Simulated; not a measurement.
in.yaml

```yaml
crystal:
  periodic: [false, false, false]
  atoms:
    - {symbol: N, position_ang: [0.000000, 0.000000, 1.278242]}
    - {symbol: C, position_ang: [0.000000, 0.000000, -0.104758]}
    - {symbol: H, position_ang: [0.000000, 0.000000, -1.173483]}
basis:
  gaussian: {orbitals: 6-31G, fitting: {mean_field: def2-universal-jkfit}}
magnetization: {spin_polarized: false}
hamiltonian: {xc: {name: PBE}}
correlation: {method: ccsd, electrons: valence}
accuracy: high
scf: {lower_state_search: off}
```

```sh
$ dft run in.yaml --threads 1 --pin off --events-out ev --progress --plain --max-ram 2393MiB
```

Log:

```
these checks for a lower state are left out or cut short: stability, starts, cluster_reference, orbital_swaps, neighbouring_geometries, increment
170 factors; integrals over basis functions are off by at most 2.5e-2 eV
mean field evaluation 1: about -2534.0598 eV, gradient 3.5e1 eV
mean field evaluation 2: about -2534.0603 eV, gradient 3.5e1 eV
mean field evaluation 4: about -2534.5784 eV, gradient 3.0e1 eV
mean field evaluation 8: about -2536.8026 eV, gradient 3.8e-1 eV
mean field evaluation 16: about -2536.8030 eV, gradient 3.6e-8 eV
mean field -2536.80304820 eV, -93.2257925144 hartree, gradient 1.3e-8 eV, S^2 0.000000; 0 other end points of the search recorded, 0 dependent functions left out
2 core orbitals not correlated: weight in the atoms' cores, before any rotation towards them, 1.000 or more for the frozen orbitals, at most 0.000 for the correlated occupied ones
reference -2522.97162296 eV, -92.7174970121 hartree; 5, 5 occupied and 13, 13 virtual orbitals, 170 factors
second order -8.03477882 eV of doubles, -0.35069148 eV of singles
cycle   1  -6.32357863 eV  change     2.0e0 eV  update   1.6e-1
cycle   2  -7.02640958 eV  change   -7.0e-1 eV  update   6.6e-2
cycle   3  -7.19935327 eV  change   -1.7e-1 eV  update   2.5e-2
cycle   4  -7.24888813 eV  change   -5.0e-2 eV  update   1.2e-2
cycle   5  -7.28786494 eV  change   -3.9e-2 eV  update   5.0e-3
cycle   6  -7.27884579 eV  change    9.0e-3 eV  update   8.6e-4
cycle   7  -7.28067742 eV  change   -1.8e-3 eV  update   2.7e-4
cycle   8  -7.28119208 eV  change   -5.1e-4 eV  update   6.5e-5
cycle   9  -7.28105930 eV  change    1.3e-4 eV  update   2.1e-5
cycle  10  -7.28105438 eV  change    4.9e-6 eV  update   5.8e-6
cycle  11  -7.28106161 eV  change   -7.2e-6 eV  update   1.6e-6
cycle  12  -7.28106011 eV  change    1.5e-6 eV  update   6.3e-7
cycle  13  -7.28106011 eV  change    1.6e-9 eV  update   2.0e-7
cycle  14  -7.28106047 eV  change   -3.6e-7 eV  update   9.6e-8
cycle  15  -7.28106050 eV  change   -3.4e-8 eV  update   4.2e-8
cycle  16  -7.28106091 eV  change   -4.1e-7 eV  update   5.6e-8
cycle  17  -7.28106074 eV  change    1.7e-7 eV  update   1.9e-8
cycle  18  -7.28106080 eV  change   -5.4e-8 eV  update   8.5e-9
cycle  19  -7.28106080 eV  change   -7.5e-9 eV  update   3.4e-9
cycle  20  -7.28106081 eV  change   -5.0e-9 eV  update   1.3e-9
cycle  21  -7.28106081 eV  change    2.2e-9 eV  update  5.1e-10
cycle  22  -7.28106081 eV  change   9.2e-10 eV  update  1.3e-10
Total energy: -2530.25268376 eV, -92.9850710614 hartree
Checks for a lower state left out: stability, starts, cluster_reference, orbital_swaps, neighbouring_geometries, increment
```

Ran on 1 thread of Arm Neoverse V1, shared host: 0.45 s wall, 0.15 GiB peak host memory.
